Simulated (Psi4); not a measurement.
# SiH4O2 (SMILES O[SiH2]O): MP3/def2-SVPD

Aim: the vertical ionisation energy of SiH4O2 at MP3/def2-SVPD, from 2 runs. 

The results are computed with Psi4 1.11.

2 further runs of the same task are left out: 2 set aside as unsound or not needed.

## 1. The structure to begin with

SiH4O2: 7 atoms, total charge 0, spin state singlet. As SMILES, `O[SiH2]O`. Geometry: relaxed at PBE0-D4/def2-TZVP. This is one conformer, not always the lowest.

Bond lengths: O1–Si2 1.642 Å, Si2–O3 1.642 Å, O1–H4 0.958 Å, Si2–H5 1.481 Å, Si2–H6 1.481 Å, O3–H7 0.958 Å. Angles: O1–Si2–O3 113.5°, O1–Si2–H5 111.5°, O1–Si2–H6 103.9°, O3–Si2–H5 103.9°, O3–Si2–H6 111.5°, Si2–O1–H4 117.7°, Si2–O3–H7 117.7°, H5–Si2–H6 112.9°.

## 2. The energy at MP3/def2-SVPD

Contents of input.json:

```json
{
 "schema_name": "qcschema_input",
 "schema_version": 1,
 "molecule": {
  "schema_name": "qcschema_molecule",
  "schema_version": 2,
  "symbols": ["O", "Si", "O", "H", "H", "H", "H"],
  "geometry": [-2.61755414, -0.46082861, -0.66968114, 0.09715082, 0.79786127, 0.1497419, 2.40756777, -1.2634142, 0.34612224, -2.75268846, -1.16327761, -2.33341492, 0.99526206, 2.63246408, -1.76379478, -0.4333142, 1.98205814, 2.62970508, 2.30359504, -2.52484418, 1.64134052],
  "molecular_charge": 0,
  "molecular_multiplicity": 1,
  "fix_symmetry": "c1",
  "fix_com": true,
  "fix_orientation": true
 },
 "driver": "energy",
 "model": {
  "method": "mp3",
  "basis": "def2-SVPD"
 },
 "keywords": {
  "puream": true,
  "e_convergence": 1e-09,
  "d_convergence": 1e-08,
  "scf_type": "pk",
  "num_frozen_docc": 7,
  "mp_type": "conv"
 }
}
```

Run with:

```bash
$ psi4 --qcschema input.json -n 1 --memory 2200MB
```

stdout:

```text
[...]
  Running in c1 symmetry.
[...]
  Nuclear repulsion =  120.473952047881767
[...]
  Multiplicity = 1
[...]
  Nalpha       = 17
  Nbeta        = 17
[...]
    Number of basis functions: 102
[...]
   @RHF iter   1:  -440.73941257190523   -6.86793e-01   5.72043e-03 ADIIS/DIIS
[...]
   @RHF iter  10:  -440.88123102801865   -1.59730e-11   8.70588e-09 DIIS
[...]
    Orbital Energies [Eh]
    ---------------------
    Doubly Occupied:
       1A    -68.808630     2A    -20.566778     3A    -20.566772
       4A     -6.167146     5A     -4.279482     6A     -4.278563
       7A     -4.277805     8A     -1.345177     9A     -1.322833
      10A     -0.779385    11A     -0.720588    12A     -0.606192
      13A     -0.585596    14A     -0.585077    15A     -0.511034
      16A     -0.510977    17A     -0.462110
[...]
  @RHF Final Energy:  -440.88123102801865
   => Energetics <=
    Nuclear Repulsion Energy =            120.4739520478817667
    One-Electron Energy =                -849.9620775776504615
    Two-Electron Energy =                 288.6068945017500482
    Total Energy =                       -440.8812310280186466
[...]
 Multipole Moments:
 ------------------------------------------------------------------------------------
     Multipole            Electronic (a.u.)      Nuclear  (a.u.)        Total (a.u.)
 ------------------------------------------------------------------------------------
 L = 1.  Multiply by 2.5417464519 to convert [e a0] to [Debye]
 Dipole X            :          0.1657505           -0.2069250           -0.0411746
 Dipole Y            :          1.3593790           -1.6974843           -0.3381053
 Dipole Z            :          0.2548464           -0.3182487           -0.0634023
 Magnitude           :                                                    0.3464540
[...]
	SCS-MP2 Total Energy (a.u.)        :  -441.37583415022425
	SOS-MP2 Total Energy (a.u.)        :  -441.37195621442771
[...]
	SOS-PI-MP2 Total Energy (a.u.)     :  -441.40970430568996
[...]
	MP2 Total Energy (a.u.)            :  -441.38359002181721
[...]
	SCS-MP3 Total Energy (a.u.)        :  -441.37943288263574
[...]
	MP3 Total Energy (a.u.)            :  -441.39798495146312
[...]
```

The result, in JSON:

```text
{
 "driver": "energy",
 "model": {
  "method": "mp3",
  "basis": "def2-SVPD"
 },
 "success": true,
 "return_result": -441.3979849514631,
 "properties": {
  "calcinfo_nbasis": 102,
  "calcinfo_nmo": 102,
  "calcinfo_nalpha": 17,
  "calcinfo_nbeta": 17,
  "calcinfo_natom": 7,
  "nuclear_repulsion_energy": 120.47395204788177,
  "return_energy": -441.3979849514631,
  "scf_one_electron_energy": -849.9620775776505,
  "scf_two_electron_energy": 288.60689450175005,
  "scf_dipole_moment": [-0.04117456085266413, -0.3381053000693812, -0.06340232974641147],
  "scf_total_energy": -440.88123102801865,
  "scf_iterations": 10,
  "mp2_same_spin_correlation_energy": -0.12487808117620165,
  "mp2_opposite_spin_correlation_energy": -0.37748091262235867,
  "mp2_singles_energy": 0.0,
  "mp2_doubles_energy": -0.5023589937985603,
  "mp2_correlation_energy": -0.5023589937985662,
  "mp2_total_energy": -441.3835900218172
 }
}
```

It took 15 s on 1 thread of Intel Xeon Platinum 8259CL at 2.50GHz (Skylake/Cascade Lake), shared host; peak memory 0.96 GiB.

## 3. The doublet cation at the same level

Contents of run.py:

```python
import numpy as np
from ase.calculators.psi4 import Psi4
from ase import Atoms

a = Atoms(['O', 'Si', 'O', 'H', 'H', 'H', 'H'], positions=[
    [-1.385150, -0.243860, -0.354380],
    [0.051410, 0.422210, 0.079240],
    [1.274030, -0.668570, 0.183160],
    [-1.456660, -0.615580, -1.234790],
    [0.526670, 1.393040, -0.933360],
    [-0.229300, 1.048860, 1.391580],
    [1.219010, -1.336090, 0.868560],
])
calc = Psi4(atoms=a, method='mp3', basis='def2-SVPD', memory='2200MB', num_threads=1, charge=1, multiplicity=2, label='h4o2si', reference='uhf')
calc.psi4.set_options({'puream': True, 'e_convergence': 1e-09, 'd_convergence': 1e-08, 'scf_type': 'pk', 'num_frozen_docc': 7, 'maxiter': 100, 'mp_type': 'conv'})
a.calc = calc

print(f'energy: {a.get_potential_energy():.6f} eV')
```

Run with:

```bash
$ python run.py
```

h4o2si.dat:

```text
[...]
  Running in c1 symmetry.
[...]
  Nuclear repulsion =  120.473951977127712
[...]
  Multiplicity = 2
[...]
  Nalpha       = 17
  Nbeta        = 16
[...]
    Number of basis functions: 102
[...]
   @UHF iter   1:  -440.29714253762120   -2.44523e-01   5.54591e-03 ADIIS/DIIS
[...]
   @UHF iter  19:  -440.45482849444545   -6.30962e-12   9.50433e-09 DIIS
[...]
   @S^2 Observed:                7.995185735E-01
[...]
    Orbital Energies [Eh]
    ---------------------
    Alpha Occupied:
       1A    -69.107260     2A    -20.808836     3A    -20.808811
       4A     -6.464914     5A     -4.581384     6A     -4.575039
       7A     -4.574114     8A     -1.583818     9A     -1.559968
      10A     -1.059184    11A     -0.966768    12A     -0.907076
      13A     -0.884784    14A     -0.826903    15A     -0.788525
      16A     -0.770647    17A     -0.743427
    Alpha Virtual:
      18A     -0.102507    19A     -0.083165    20A     -0.074550
      21A     -0.050325    22A     -0.029767    23A     -0.017393
      24A      0.010498    25A      0.017725    26A      0.036524
[...]
  @UHF Final Energy:  -440.45482849444545
   => Energetics <=
    Nuclear Repulsion Energy =            120.4739519771277116
    One-Electron Energy =                -840.9910777741038146
    Two-Electron Energy =                 280.0622973025306237
    Total Energy =                       -440.4548284944454508
  UHF NO Occupations:
  HONO-2 :   15  A 1.9979768
  HONO-1 :   16  A 1.9777593
[...]
 Multipole Moments:
 ------------------------------------------------------------------------------------
     Multipole            Electronic (a.u.)      Nuclear  (a.u.)        Total (a.u.)
 ------------------------------------------------------------------------------------
 L = 1.  Multiply by 2.5417464519 to convert [e a0] to [Debye]
 Dipole X            :          0.0382307            0.0730497            0.1112803
 Dipole Y            :          0.3143409            0.5995835            0.9139244
 Dipole Z            :          0.0587540            0.1124927            0.1712467
 Magnitude           :                                                    0.9364649
[...]
	SCS-MP2 Total Energy (a.u.)        :  -440.93463208621768
	SOS-MP2 Total Energy (a.u.)        :  -440.92857588111980
[...]
	SOS-PI-MP2 Total Energy (a.u.)     :  -440.96501798778706
[...]
	MP2 Total Energy (a.u.)            :  -440.94674449641337
[...]
	SCS-MP3 Total Energy (a.u.)        :  -440.93658703937626
[...]
	MP3 Total Energy (a.u.)            :  -440.95456430904778
[...]
```

The script printed:

```text
energy: -11998.984869 eV
```

Run time: 32 s. Hardware: 1 thread of Intel Xeon Platinum 8259CL at 2.50GHz (Skylake/Cascade Lake), shared host; peak memory 1 GiB.

## 4. Results

Level: MP3/def2-SVPD, 7 core orbitals frozen.

```
                                                                  quantity          value
                                              singlet SiH4O2: total energy  -441.39798 Eh
                       singlet SiH4O2: HOMO energy (Hartree–Fock orbitals)      -12.57 eV
                       singlet SiH4O2: LUMO energy (Hartree–Fock orbitals)        2.07 eV
                     singlet SiH4O2: HOMO–LUMO gap (Hartree–Fock orbitals)       14.64 eV
               singlet SiH4O2: correlation energy (7 core orbitals frozen)     -516.8 mEh
                                              doublet cation: total energy  -440.95456 Eh
doublet cation: HOMO energy (Hartree–Fock orbitals) (highest over α and β)      -19.33 eV
 doublet cation: LUMO energy (Hartree–Fock orbitals) (lowest over α and β)      -10.63 eV
               doublet cation: correlation energy (7 core orbitals frozen)     -499.7 mEh
                         doublet cation: ⟨S²⟩ of the reference determinant          0.800
                        vertical ionisation energy (to the doublet cation)      12.066 eV
```

Removing an electron at fixed nuclei costs 12.07 eV (1164 kJ/mol).
